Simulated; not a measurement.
The input, for the program:

```yaml
crystal:
  periodic: [false, false, false]
  atoms:
    - {symbol: Al, position_ang: [0.000000, 0.000000, 0.110635]}
    - {symbol: N, position_ang: [0.000000, 0.000000, -1.801365]}
    - {symbol: H, position_ang: [0.000000, 0.000000, 1.690730]}
basis:
  gaussian: {orbitals: cc-pVDZ}
magnetization: {spin_polarized: true, initial_magnetization: 1}
hamiltonian: {xc: {name: r2SCAN}}
correlation: {method: ccsdt_q_b, electrons: outside_noble_gas}
scf: {lower_state_search: full}
```

```sh
$ dft run in.yaml --threads 1 --pin off --events-out ev --progress --plain --max-ram 2393MiB
```

The program prints:

```
660 factors; integrals over basis functions are off by at most 1.4e-7 eV
mean field evaluation 1: about -8089.0459 eV, gradient 3.7e1 eV
mean field evaluation 2: about -8089.0464 eV, gradient 3.7e1 eV
mean field evaluation 4: about -8095.9761 eV, gradient 1.1e1 eV
mean field evaluation 8: about -8097.3586 eV, gradient 8.3e-1 eV
mean field evaluation 16: about -8097.3674 eV, gradient 6.9e-3 eV
mean field evaluation 32: about -8097.3674 eV, gradient 1.0e-3 eV
mean field evaluation 64: about -8055.0262 eV, gradient 4.5e1 eV
mean field evaluation 96: about -8097.3674 eV, gradient 4.2e-3 eV
mean field evaluation 128: about -8097.3484 eV, gradient 7.0e-1 eV
mean field -8097.36741174 eV, -297.5727637887 hartree, gradient 1.4e-6 eV, S^2 0.854488; 8 other end points of the search recorded, 0 dependent functions left out
6 core orbitals not correlated: weight in the atoms' cores, before any rotation towards them, 1.000 or more for the frozen orbitals, at most 0.000 for the correlated occupied ones
reference -8076.06916012 eV, -296.7900674782 hartree; 5, 4 occupied and 26, 27 virtual orbitals, 660 factors
second order -6.27409971 eV of doubles, -0.30598172 eV of singles
cycle   1  -5.95959104 eV  change    6.1e-1 eV  update   1.9e-1
...
cycle  20  -6.95270220 eV  change    1.1e-6 eV  update   1.1e-5
cycle  21  -6.95270633 eV  change   -4.1e-6 eV  update   7.7e-6
cycle  22  -6.95271078 eV  change   -4.4e-6 eV  update   5.3e-6
cycle  23  -6.95270826 eV  change    2.5e-6 eV  update   3.6e-6
cycle  24  -6.95270621 eV  change    2.1e-6 eV  update   2.2e-6
cycle  25  -6.95270770 eV  change   -1.5e-6 eV  update   1.4e-6
cycle  26  -6.95270807 eV  change   -3.6e-7 eV  update   9.4e-7
cycle  27  -6.95270899 eV  change   -9.2e-7 eV  update   6.4e-7
cycle  28  -6.95270947 eV  change   -4.8e-7 eV  update   4.2e-7
cycle  29  -6.95270957 eV  change   -9.3e-8 eV  update   2.8e-7
perturbative correction -0.06187306 eV, -0.0022737932 hartree
Total energy: -8083.08374275 eV, -297.0478486353 hartree
```

Ran on 1 thread of Arm Neoverse V1, shared host: 17 s wall, 0.19 GiB peak host memory.
